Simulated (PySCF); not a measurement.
Spectrum to structure. Method used: TDDFT B3LYP/def2-SVPD, vertical, gas phase, core orbitals frozen in the response in PySCF 2.14.0, density-fitted response routines. Geometries: PBE0-D3(BJ)/def2-SVP, one conformer each.

```csv
state,E (eV),f
S1,6.25,0.0011
S2,6.38,0.024
S3,6.50,0.0019
S4,6.62,0.0020
S5,6.64,0.0011
S6,7.08,0.024
```

**Question.** Which structure fits? All have the formula C5H8.
A. `C12(CC1)CC2`
B. `C=C=CCC`
C. `CC#CCC`

**Answer.** C. Its S1 lies at 6.25 eV; the nearest of the others has S1 at 5.59 eV. S1 is HOMO→LUMO (81%). Löwdin shares by element: HOMO carbon 89% or more; LUMO carbon 54% or more (atoms not listed hold the other 46%). At the same level the other candidates give, for their lowest levels:
- `C1CC12CC2`: 7.46 eV (f 0.011); 7.75 eV (f 0.056 summed over 2 states); 7.92 eV (f 0.078 summed over 2 states); 7.96 eV (f 0.000); 8.14 eV (f 0.000 summed over 2 states); T1 7.34 eV; HOMO -7.62, LUMO 0.75 eV
- `C=C=CCC`: 5.59 eV (f 0.001); 6.10 eV (f 0.000); 6.70 eV (f 0.036); 6.86 eV (f 0.013); 7.06 eV (f 0.223); T1 4.55 eV; HOMO -7.03, LUMO -0.01 eV
Triplets come from the Tamm–Dancoff approximation.

Cost: 3 timed runs behind this (TDDFT B3LYP/def2-SVPD; inputs of 13 atoms) needed 44 to 65 s of wall time each, on one thread (processor not recorded).
